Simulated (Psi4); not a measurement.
**One shape, several levels: SiH3O (SMILES [O][SiH3])**

We compute a comparison of 3 runs (UHF/STO-3G, UTPSS/6-311G**, UMP2/DZP) of SiH3O. 

The results are computed with Psi4 1.11.

4 further runs of the same task are left out: 3 that didn't finish, 1 set aside as unsound or not needed.

## (1) The structure to begin with

SiH3O: 5 atoms, total charge 0, spin state doublet. As SMILES, `[O][SiH3]`. Geometry: relaxed at GFN2-xTB.

Bond lengths: O1–Si2 1.530 Å, Si2–H3 1.490 Å, Si2–H4 1.494 Å, Si2–H5 1.496 Å. Angles: O1–Si2–H3 115.3°, O1–Si2–H4 114.5°, O1–Si2–H5 114.3°, H3–Si2–H4 104.6°, H3–Si2–H5 104.2°, H4–Si2–H5 102.6°.

## (2) The energy at UHF/STO-3G (run 1)

Input file calc.py:

```python
import psi4

psi4.set_memory('1600 MB')
psi4.set_num_threads(1)
psi4.set_output_file('run.log', False)

mol = psi4.geometry("""
0 2
O     -2.67700493     0.50616314     1.30430787
Si    -0.12443847     0.01481545     0.03754886
H     -0.22799546    -0.45806961    -2.73535967
H      1.29614425    -2.19068391     1.08268079
H      1.73327570     2.12775603     0.31082215
units au
symmetry c1
""")

psi4.set_options({
    'basis': 'STO-3G',
    'reference': 'uhf',
    'puream': True,
    'e_convergence': 1e-09,
    'd_convergence': 1e-08,
    'scf_type': 'pk',
    'maxiter': 200,
})

result, w = psi4.energy("scf", molecule=mol, return_wfn=True)
print(f'scf energy: {result:.10f} Eh')
for k, v in sorted(psi4.core.scalar_variables().items()):
    print(f'{k:45s} {v:18.10f}')
```

On the command line:

```
$ python calc.py
```

run.log:

```text
[...]
  Running in c1 symmetry.
[...]
  Nuclear repulsion =   59.280886742803460
[...]
  Multiplicity = 2
[...]
  Nalpha       = 13
  Nbeta        = 12
[...]
    Number of basis functions: 17
[...]
   @UHF iter   1:  -360.89009385807003   -1.49385e+00   2.29424e-02 ADIIS/DIIS
[...]
   @UHF iter  26:  -361.13090441860078   -2.38742e-12   5.45467e-09 DIIS
[...]
   @S^2 Observed:                7.555871467E-01
[...]
    Orbital Energies [Eh]
    ---------------------
    Alpha Occupied:
       1A    -68.010001     2A    -20.236581     3A     -5.995419
       4A     -4.022980     5A     -4.019697     6A     -4.019445
       7A     -1.309857     8A     -0.672398     9A     -0.562135
      10A     -0.498539    11A     -0.468134    12A     -0.401388
      13A     -0.366712
    Alpha Virtual:
      14A      0.502578    15A      0.530404    16A      0.554124
      17A      0.612354
    Beta Occupied:
[...]
  @UHF Final Energy:  -361.13090441860078
   => Energetics <=
    Nuclear Repulsion Energy =             59.2808867428034603
    One-Electron Energy =                -620.4877187204870097
    Two-Electron Energy =                 200.0759275590827713
    Total Energy =                       -361.1309044186008350
  UHF NO Occupations:
  HONO-2 :   11  A 1.9989186
  HONO-1 :   12  A 1.9987235
[...]
 Multipole Moments:
 ------------------------------------------------------------------------------------
     Multipole            Electronic (a.u.)      Nuclear  (a.u.)        Total (a.u.)
 ------------------------------------------------------------------------------------
 L = 1.  Multiply by 2.5417464519 to convert [e a0] to [Debye]
 Dipole X            :         -2.5747890            2.7713627            0.1965737
 Dipole Y            :          0.4925989           -0.5122806           -0.0196817
 Dipole Z            :          1.2664326           -1.3192028           -0.0527703
 Magnitude           :                                                    0.2044830
[...]
```

Standard output:

```text
scf energy: -361.1309044186 Eh
CURRENT ENERGY                                   -361.1309044186
CURRENT REFERENCE ENERGY                         -361.1309044186
DD SOLVATION ENERGY                                 0.0000000000
HF KINETIC ENERGY                                 356.9728731757
HF POTENTIAL ENERGY                              -718.1037775943
HF TOTAL ENERGY                                  -361.1309044186
HF VIRIAL RATIO                                     2.0116480314
NUCLEAR REPULSION ENERGY                           59.2808867428
ONE-ELECTRON ENERGY                              -620.4877187205
PCM POLARIZATION ENERGY                             0.0000000000
PE ENERGY                                           0.0000000000
SCF ITERATION ENERGY                             -361.1309044186
SCF ITERATIONS                                     26.0000000000
SCF TOTAL ENERGY                                 -361.1309044186
TWO-ELECTRON ENERGY                               200.0759275591
```

Wall time 2.3 s (1 thread of AMD EPYC 7B13 (Zen 3), shared host); peak memory 0.18 GiB.

## (3) Energy and forces at UTPSS/6-311G(d,p) (run 2)

Input file h3osi.dat:

```
memory 1.6 GB

molecule {
  0 2
  O
  Si 1 R2
  H 2 R3 1 A3
  H 2 R4 3 A4 1 D4
  H 2 R5 3 A5 4 D5

  R2 = 1.5302
  R3 = 1.489553
  A3 = 115.31641
  R4 = 1.49436
  A4 = 104.5891
  D4 = 126.66222
  R5 = 1.495831
  A5 = 104.18118
  D5 = 107.30643
  symmetry c1
  no_reorient
  no_com
}

set reference uks
set puream true
set e_convergence 1e-09
set d_convergence 1e-08
set scf_type pk
set dft_radial_points 99
set dft_spherical_points 590
set maxiter 200

result, w = gradient('tpss/6-311G**', return_wfn=True)
oeprop(w, 'MULLIKEN_CHARGES', 'LOWDIN_CHARGES', 'WIBERG_LOWDIN_INDICES')
```

On the command line:

```
$ psi4 -n 1 h3osi.dat h3osi.out
```

h3osi.out:

```text
[...]
  Running in c1 symmetry.
[...]
  Nuclear repulsion =   59.280899925807908
[...]
  Multiplicity = 2
[...]
  Nalpha       = 13
  Nbeta        = 12
[...]
    Number of basis functions: 62
[...]
   @UKS iter   1:  -366.23993178863429   -1.18053e-01   1.32122e-02 ADIIS/DIIS
[...]
   @UKS iter  27:  -366.50684330528634   -7.27596e-11   8.45449e-09 DIIS
[...]
   @S^2 Observed:                7.548371690E-01
[...]
    Orbital Energies [Eh]
    ---------------------
    Alpha Occupied:
       1A    -65.676943     2A    -18.924041     3A     -5.129046
       4A     -3.504355     5A     -3.503026     6A     -3.501679
       7A     -0.949674     8A     -0.503216     9A     -0.400398
      10A     -0.364893    11A     -0.358552    12A     -0.322913
      13A     -0.280770
    Alpha Virtual:
      14A     -0.006502    15A      0.042459    16A      0.047173
      17A      0.051813    18A      0.125022    19A      0.133223
      20A      0.225240    21A      0.252648    22A      0.318029
      23A      0.324387    24A      0.450166    25A      0.502772
[...]
  @UKS Final Energy:  -366.50684330528634
   => Energetics <=
    Nuclear Repulsion Energy =             59.2808999258079083
    One-Electron Energy =                -624.2874415626008613
    Two-Electron Energy =                 229.1932073628292983
    DFT Exchange-Correlation Energy =     -30.6935090313227441
    Empirical Dispersion Energy =           0.0000000000000000
    VV10 Nonlocal Energy =                  0.0000000000000000
    Total Energy =                       -366.5068433052863384
[...]
 Multipole Moments:
 ------------------------------------------------------------------------------------
     Multipole            Electronic (a.u.)      Nuclear  (a.u.)        Total (a.u.)
 ------------------------------------------------------------------------------------
 L = 1.  Multiply by 2.5417464519 to convert [e a0] to [Debye]
 Dipole X            :         -0.0949317            0.0111574           -0.0837743
 Dipole Y            :         -0.2459340            0.0517776           -0.1941564
 Dipole Z            :         -2.5274013            3.1113294            0.5839281
 Magnitude           :                                                    0.6210369
[...]
  -Total Gradient:
     Atom            X                  Y                   Z
    ------   -----------------  -----------------  -----------------
       1        0.004274622427     0.008853625450     0.101065921422
       2       -0.011042042403    -0.023908586574    -0.110544337322
       3        0.002160263589     0.009548021149     0.005243771877
       4        0.007425602694     0.002597885672     0.003114506854
       5       -0.002818081487     0.002909144205     0.001123570149
[...]
  Mulliken Charges: (a.u.)
   Center  Symbol    Alpha    Beta     Spin     Total
       1     O     4.57485  3.78405  0.79080 -0.35890
       2    SI     6.62648  6.70608 -0.07960  0.66743
       3     H     0.62267  0.43984  0.18283 -0.06251
       4     H     0.59820  0.50854  0.08967 -0.10674
       5     H     0.57779  0.56149  0.01630 -0.13928
   Total alpha = 13.00000, Total beta = 12.00000, Total charge = -0.00000
  Lowdin Charges: (a.u.)
   Center  Symbol    Alpha    Beta     Spin     Total
       1     O     4.48315  3.70715  0.77600 -0.19031
[...]
```

Wall time 82 s (1 thread of AMD EPYC 7B13 (Zen 3), shared host); peak memory 0.77 GiB.

## (4) The energy at UMP2/DZP (density fitting, density fitting for correlation, Cartesian functions) (run 3)

Input file input.json:

```json
{
  "schema_name": "qcschema_input",
  "schema_version": 1,
  "molecule": {
    "schema_name": "qcschema_molecule",
    "schema_version": 2,
    "symbols": ["O", "Si", "H", "H", "H"],
    "geometry": [-2.67700493, 0.50616314, 1.30430787, -0.12443847, 0.01481545, 0.03754886, -0.22799546, -0.45806961, -2.73535967, 1.29614425, -2.19068391, 1.08268079, 1.7332757, 2.12775603, 0.31082215],
    "molecular_charge": 0,
    "molecular_multiplicity": 2
  },
  "driver": "energy",
  "model": {
    "method": "mp2",
    "basis": "DZP"
  },
  "keywords": {
    "reference": "uhf",
    "scf_type": "disk_df",
    "freeze_core": true,
    "mp2_type": "df",
    "r_convergence": 0.0001
  }
}
```

On the command line:

```
$ psi4 --qcschema input.json -n 1 --memory 1600MB
```

stdout:

```text
[...]
  Running in c1 symmetry.
[...]
  Nuclear repulsion =   59.280886742803460
[...]
  Multiplicity = 2
[...]
  Nalpha       = 13
  Nbeta        = 12
[...]
    Number of basis functions: 55
[...]
   @DF-UHF iter   1:  -365.23461388891872   -5.81369e-01   1.03680e-02 DIIS/ADIIS
[...]
   @DF-UHF iter  28:  -365.50724087736415   -1.34150e-11   4.84048e-09 DIIS
[...]
   @S^2 Observed:                7.579879130E-01
[...]
    Orbital Energies [Eh]
    ---------------------
    Alpha Occupied:
       1A    -68.798002     2A    -20.636690     3A     -6.149699
       4A     -4.256575     5A     -4.254141     6A     -4.253616
       7A     -1.422951     8A     -0.745712     9A     -0.703356
      10A     -0.622190    11A     -0.617970    12A     -0.482313
      13A     -0.467696
    Alpha Virtual:
      14A      0.150604    15A      0.208872    16A      0.225088
      17A      0.311703    18A      0.436839    19A      0.498387
      20A      0.503855    21A      0.688314    22A      0.772314
      23A      0.811096    24A      0.847668    25A      0.931704
[...]
  @DF-UHF Final Energy:  -365.50724087736415
   => Energetics <=
    Nuclear Repulsion Energy =             59.2808867428034603
    One-Electron Energy =                -623.7388347215979820
    Two-Electron Energy =                 198.9507071014303392
    Total Energy =                       -365.5072408773642110
  UHF NO Occupations:
  HONO-2 :   11  A 1.9985869
  HONO-1 :   12  A 1.9983659
[...]
 Multipole Moments:
 ------------------------------------------------------------------------------------
     Multipole            Electronic (a.u.)      Nuclear  (a.u.)        Total (a.u.)
 ------------------------------------------------------------------------------------
 L = 1.  Multiply by 2.5417464519 to convert [e a0] to [Debye]
 Dipole X            :         -2.5407926            2.7713627            0.2305701
 Dipole Y            :          0.4850325           -0.5122806           -0.0272481
 Dipole Z            :          1.2467932           -1.3192028           -0.0724097
 Magnitude           :                                                    0.2432040
[...]
```

The result, in JSON:

```text
{
 "driver": "energy",
 "model": {
  "method": "mp2",
  "basis": "DZP"
 },
 "success": true,
 "return_result": -365.73679355280325,
 "properties": {
  "calcinfo_nbasis": 55,
  "calcinfo_nmo": 55,
  "calcinfo_nalpha": 13,
  "calcinfo_nbeta": 12,
  "calcinfo_natom": 5,
  "nuclear_repulsion_energy": 59.28088674280346,
  "return_energy": -365.73679355280325,
  "scf_one_electron_energy": -623.738834721598,
  "scf_two_electron_energy": 198.95070710143034,
  "scf_dipole_moment": [0.23057010642762998, -0.027248136312027937, -0.07240968643459245],
  "scf_total_energy": -365.50724087736415,
  "scf_iterations": 28,
  "mp2_same_spin_correlation_energy": -0.046698398591148035,
  "mp2_opposite_spin_correlation_energy": -0.18285427684796118,
  "mp2_singles_energy": -1.8712956653888157e-27,
  "mp2_doubles_energy": -0.22955267543910923,
  "mp2_correlation_energy": -0.22955267543910923,
  "mp2_total_energy": -365.73679355280325
 }
}
```

Wall time 2.5 s (1 thread of AMD EPYC 7B13 (Zen 3), shared host); peak memory 0.2 GiB.

## (5) All runs side by side

```csv
run,level,task,integration grid,energy (Eh),dipole moment (D),HOMO energy (eV),LUMO energy (eV),wall time
1,UHF/STO-3G,energy,–,-361.130904,0.52,-9.13,7.54,2.3 s
2,UTPSS/6-311G**,gradient,99 radial × 590 angular,-366.506843,1.58,-7.28,-6.72,82 s
3,"UMP2/DZP (density fitting, density fitting for correlation, Cartesian functions)",energy,–,-365.736794,–,-12.39,0.51,2.5 s
```

## (6) Outcome

| quantity | value |
| --- | --- |
| run 3: total energy | -365.73679 Eh |
| run 3: HOMO energy (Hartree–Fock orbitals) (highest over α and β) | -12.39 eV |
| run 3: LUMO energy (Hartree–Fock orbitals) (lowest over α and β) | 0.51 eV |
| run 3: correlation energy (6 core orbitals frozen) | -229.6 mEh |
| run 3: ⟨S²⟩ of the reference determinant | 0.758 |

**Reading.** In run 1 the basis is minimal, so the values are rough. All runs together took 86 s, the longest 82 s.
